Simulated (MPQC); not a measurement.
**C2H2F4 (norflurane): PBE50/6-31G**

What is the energy change on altering one bond length of C2H2F4 (norflurane) at PBE50/6-31G? 

The results are computed with MPQC 2.3.1.

**1. The system as given**

C2H2F4: 8 atoms, total charge 0, spin state singlet. As SMILES, `FCC(F)(F)F`. The coordinates come from a PBE0-D4/def2-TZVP relaxation.

Bond lengths: F1–C2 1.364 Å, C2–C3 1.514 Å, C3–F4 1.332 Å, C3–F5 1.339 Å, C3–F6 1.332 Å, C2–H7 1.092 Å, C2–H8 1.092 Å. Some angles: F1–C2–C3 109.8°, C2–C3–F4 111.9°, C2–C3–F5 108.9°, C2–C3–F6 111.9°, F4–C3–F5 108.1°, F4–C3–F6 107.9°, F5–C3–F6 108.1°, F1–C2–H7 109.7°, F1–C2–H8 109.7°, C3–C2–H7 108.6°.

**2. A single-point energy at PBE50/6-31G**

File mol.in:

```
molecule<Molecule>: (
  symmetry = auto
  unit = angstrom
  { atoms geometry } = {
    F  [ -0.224600      -1.506500       0.915200 ]
    C  [ -0.211200      -0.737800      -0.211700 ]
    C  [ 0.211200       0.674300       0.135500 ]
    F  [ 1.434400       0.711300       0.662400 ]
    F  [ 0.217100       1.411800      -0.982100 ]
    F  [ -0.624600       1.243600       1.002900 ]
    H  [ 0.502000      -1.148600      -0.930100 ]
    H  [ -1.212300      -0.705100      -0.647900 ]
  }
)
basis<GaussianBasisSet>: (
  name = "6-31G"
  molecule = $:molecule
  puream = no
)
mpqc: (
  checkpoint = no
  savestate = no
  restart = no
  do_energy = yes
  do_gradient = no
  optimize = no
  mole<CLKS>: (
    molecule = $:molecule
    basis = $:basis
    total_charge = 0
    memory = 1000000000
    print_evals = yes
    print_npa = yes
    maxiter = 100
    functional<SumDenFunctional>: (
      a0 = 0.5
      coefs = [ 0.5 1 ]
      funcs: [ <PBEXFunctional>: () <PBECFunctional>: () ]
    )
    integrator<RadialAngularIntegrator>: ( grid = fine )
    guess_wavefunction<CLHF>: (
      molecule = $:molecule
      total_charge = 0
      memory = 1000000000
      value_accuracy = 1e-3
      basis<GaussianBasisSet>: (
        name = "STO-3G"
        molecule = $:molecule
      )
    )
  )
)
```

The run is started by

```console
$ mpqc -o mol.out mol.in
```

Output:

```text
MPQC: Massively Parallel Quantum Chemistry
                                   Version 2.3.1

  Using IntegralV3 by default for molecular integrals evaluation

  Molecule: setting point group to c1

      CLSCF::init: total charge = 0

      docc = [ 25 ]
      nbasis = 32

  CLSCF::init: total charge = 0

  docc = [ 25 ]
  nbasis = 58

  Molecular formula C2H2F4

  MPQC options:
    matrixkit     = <ReplSCMatrixKit>
    restart       = no
    checkpoint    = no
    savestate     = no
    do_energy     = yes
    do_gradient   = no
    optimize      = no
    write_pdb     = no
    print_mole    = yes
    print_timings = yes

  SCF::compute: energy accuracy = 1.0000000e-06

  nuclear repulsion energy =  273.0399807642

  integral intermediate storage = 267689 bytes
  integral cache = 999704935 bytes
  Projecting guess wavefunction into the present basis set

      SCF::compute: energy accuracy = 1.0000000e-03

      nuclear repulsion energy =  273.0399807642

      integral intermediate storage = 107285 bytes
      integral cache = 999884267 bytes
      Starting from core Hamiltonian guess

[... 5 lines left out ...]
      iter     1 energy = -466.1015089357 delta = 3.94951e-01
[... 2 lines left out ...]
      iter     4 energy = -468.1219945145 delta = 6.12713e-03
[... 17 lines left out ...]
  Integrated electron density error = -0.002526952788
[... 2 lines left out ...]
  iter     2 energy = -475.9867352111 delta = 4.90682e-02
[... 2 lines left out ...]
  Integrated electron density error = -0.000854373451
[... 1 line left out ...]
  Integrated electron density error = -0.000003985038
  iter     5 energy = -476.1999746694 delta = 1.48375e-03
  Integrated electron density error = -0.000003811323
[... 1 line left out ...]
  Integrated electron density error = 0.000017566676
[... 1 line left out ...]
  Integrated electron density error = 0.000017563741
  iter     8 energy = -476.1999983806 delta = 3.98495e-05
  Integrated electron density error = 0.000017564465
[... 1 line left out ...]
  Integrated electron density error = 0.000017564114
[... 13 lines left out ...]
Value of the MolecularEnergy: -476.1999983973
[... 24 lines left out ...]
    Electronic basis:
      GaussianBasisSet:
        nbasis = 58
        nshell = 22
        nprim  = 68
        name = "6-31G"
    Natural Population Analysis:
       n   atom    charge     ne(S)     ne(P)
        1    F   -0.368321  3.848991  5.519331
        2    C   -0.109920  3.066463  3.043457
        3    C    1.082541  2.812465  2.104994
[... 4 lines of this table left out ...]
        8    H    0.249533  0.750467

    SCF Parameters:
      maxiter = 100
      density_reset_frequency = 10
      level_shift = 0.000000

    CLSCF Parameters:
      charge = 0
      ndocc = 25
      docc = [ 25 ]

    Functional:
      Sum of Functionals:
        +0.5000000000000000 Hartree-Fock Exchange
        +0.5000000000000000
          Object of type PBEXFunctional
        +1.0000000000000000
          Object of type PBECFunctional
    Integrator:
      RadialAngularIntegrator:
        Pruned fine grid employed
                            CPU Wall
mpqc:                      8.11 8.18
  NAO:                     0.00 0.00
  calc:                    8.09 8.15
[... 5 lines of this table left out ...]
        accum:             0.00 0.00
        init pmax:         0.00 0.00
        integrate:         6.02 6.03
        local data:        0.00 0.00
        setup:             0.00 0.00
        sum:               0.00 0.00
        symm:              0.00 0.00
[... 6 lines of this table left out ...]
          ao_gmat:         0.09 0.09
          init pmax:       0.00 0.00
          local data:      0.00 0.00
          setup:           0.00 0.00
          sum:             0.00 0.00
          symm:            0.00 0.00
  input:                   0.02 0.02
```

Run time: 8.4 s. Hardware: 1 thread of AMD EPYC 7R13 (Zen 3), shared host.

**3. The distorted shape at the same level**

File job.in:

```
molecule<Molecule>: (
    symmetry = auto
    unit = angstrom
    { atoms geometry } = {
        F  [ -0.435801    -2.212553     0.741599 ]
        C  [ -0.422401    -1.443853    -0.385301 ]
        C  [ 0.211200     0.674300     0.135500 ]
        F  [ 1.434400     0.711300     0.662400 ]
        F  [ 0.217100     1.411800    -0.982100 ]
        F  [ -0.624600     1.243600     1.002900 ]
        H  [ 0.290799    -1.854653    -1.103701 ]
        H  [ -1.423501    -1.411153    -0.821501 ]
    }
)
basis<GaussianBasisSet>: (
    name = "6-31G"
    molecule = $:molecule
    puream = no
)
mpqc: (
    checkpoint = no
    savestate = no
    restart = no
    do_energy = yes
    do_gradient = no
    optimize = no
    mole<CLKS>: (
        molecule = $:molecule
        basis = $:basis
        total_charge = 0
        memory = 1000000000
        print_evals = yes
        print_npa = yes
        maxiter = 100
        functional<SumDenFunctional>: (
            a0 = 0.5
            coefs = [ 0.5 1 ]
            funcs: [ <PBEXFunctional>: () <PBECFunctional>: () ]
        )
        integrator<RadialAngularIntegrator>: ( grid = fine )
        guess_wavefunction<CLHF>: (
            molecule = $:molecule
            total_charge = 0
            memory = 1000000000
            value_accuracy = 1e-3
            basis<GaussianBasisSet>: (
                name = "STO-3G"
                molecule = $:molecule
            )
        )
    )
)
```

The run is started by

```console
$ mpqc job.in > job.out
```

Output, shortened:

```text
MPQC: Massively Parallel Quantum Chemistry
[...]
      CLSCF::init: total charge = 0
[...]
      nbasis = 32
[...]
      iter     1 energy = -465.9017557052 delta = 3.95014e-01
[...]
  Integrated electron density error = -0.002825827339
[... 2 lines left out ...]
[...]
  Integrated electron density error = -0.000457280960
[... 1 line left out ...]
[...]
  Integrated electron density error = -0.000004890376
[... 1 line left out ...]
  Integrated electron density error = -0.000004891754
  iter     8 energy = -476.0847445739 delta = 3.40445e-05
  Integrated electron density error = -0.000004893094
[... 1 line left out ...]
  Integrated electron density error = -0.000004892735
[... 13 lines left out ...]
Value of the MolecularEnergy: -476.0847446122
[...]
```

It took 6.9 s on 1 thread of AMD EPYC 7R13 (Zen 3), shared host.

**4. Results**

Level: PBE50/6-31G.

| quantity | value |
| --- | --- |
| first shape: total energy | -476.20000 Eh |
| first shape: HOMO energy | -12.47 eV |
| first shape: LUMO energy | 2.91 eV |
| first shape: HOMO–LUMO gap | 15.38 eV |
| distorted shape: total energy | -476.08474 Eh |
| distorted shape: HOMO energy | -9.90 eV |
| distorted shape: LUMO energy | -0.89 eV |
| distorted shape: HOMO–LUMO gap | 9.01 eV |
| energy change with the C2–C3 bond stretched from 1.514 to 2.271 Å | 3.136 eV |

In words: One bond (distorted shape) is far stretched, which a spin-restricted single reference describes badly; a broken-symmetry solution may lie lower. With the C2–C3 bond stretched from 1.514 to 2.271 Å the energy rises by 3.14 eV (303 kJ/mol). The first shape isn't relaxed at this level, so the change isn't measured from a minimum. A restricted reference can't describe the breaking bond well at this length.
